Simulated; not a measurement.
A nudged elastic band was laid between two geometries of CH6AlN (9 atoms, charge 0, multiplicity 1).

These are results of an electronic-structure code, RKS PBE0-D4/def2-TZVP, not measurements.

* movable images: 7
* climbing image: yes
* spring: 5.0 eV/Å²
* optimiser: quadratic models (default)
* start path: through a guess of the saddle point
* force threshold: 0.05 eV/Å
* iteration limit: 60
* end points: relaxed

First end point:

```xyz
9
Properties=species:S:1:pos:R:3
Al 0.454 -0.111 -0.074
N 0.781 0.137 1.649
H 0.083 0.321 2.351
H 1.695 0.104 2.070
H 1.714 -0.391 -0.999
C -1.376 -0.024 -0.740
H -1.691 -0.993 -1.140
H -2.093 0.262 0.035
H -1.466 0.694 -1.560
```

Last end point:

```xyz
9
Properties=species:S:1:pos:R:3
Al 0.511 0.659 -1.056
N 1.008 -0.017 1.019
H 0.468 0.518 1.695
H 0.760 -0.994 1.145
H 1.990 0.094 1.244
C -1.370 0.032 -0.675
H -1.409 -1.042 -0.439
H -1.815 0.560 0.182
H -2.044 0.190 -1.524
```

What changes between the two ends?

Bonds broken: Al1–H5. Bonds formed: N2–H5.

Give the energies along the band, and the barrier.

It converged. The highest image is number 2 of 0 to 8, 3.00 eV above the first end and 1.49 eV above the last; the last end lies 1.51 eV above the first. The profile has 2 maxima (images 2, 5) with wells between them (image 3): this band takes more than one step, which may be the mechanism or a detour left from its start path. Neighbouring images differ by up to 2.5 eV, so the band resolves the path poorly. A vibrational analysis at the climbing image gives one clearly imaginary mode, 1451i cm⁻¹: a first-order saddle point. The orbitals stay closed-shell, which can raise the energy where a bond breaks towards radicals; this wasn't checked here.

| image | path coordinate (Å) | energy (eV) | Al1–H5 (Å) | N2–H5 (Å) |
| --- | --- | --- | --- | --- |
| 0 | 0.00 | 0.00 | 1.59 | 2.86 |
| 1 | 1.11 | 0.51 | 1.57 | 2.46 |
| 2 | 2.23 | 3.00 | 1.71 | 1.45 |
| 3 | 3.35 | 1.52 | 2.68 | 1.02 |
| 4 | 4.48 | 1.70 | 2.80 | 1.01 |
| 5 | 5.61 | 2.03 | 2.92 | 1.01 |
| 6 | 6.73 | 1.87 | 2.85 | 1.01 |
| 7 | 7.86 | 1.51 | 2.77 | 1.01 |
| 8 | 8.98 | 1.51 | 2.79 | 1.01 |

What is the geometry of the highest image?


```xyz
9
Properties=species:S:1:pos:R:3
Al 0.464 0.405 -0.497
N 0.872 0.031 1.329
H 0.361 -0.485 2.050
H 1.637 0.536 1.761
H 1.719 -0.471 0.271
C -1.450 0.061 -0.797
H -1.640 -1.016 -0.703
H -2.056 0.570 -0.040
H -1.808 0.369 -1.783
```

Time of the run: 4.2 min on 4 threads of Intel(R) Xeon(R) Platinum 8259CL CPU @ 2.50GHz (Skylake/Cascade Lake) (shared host), peak memory 0.3 GiB.
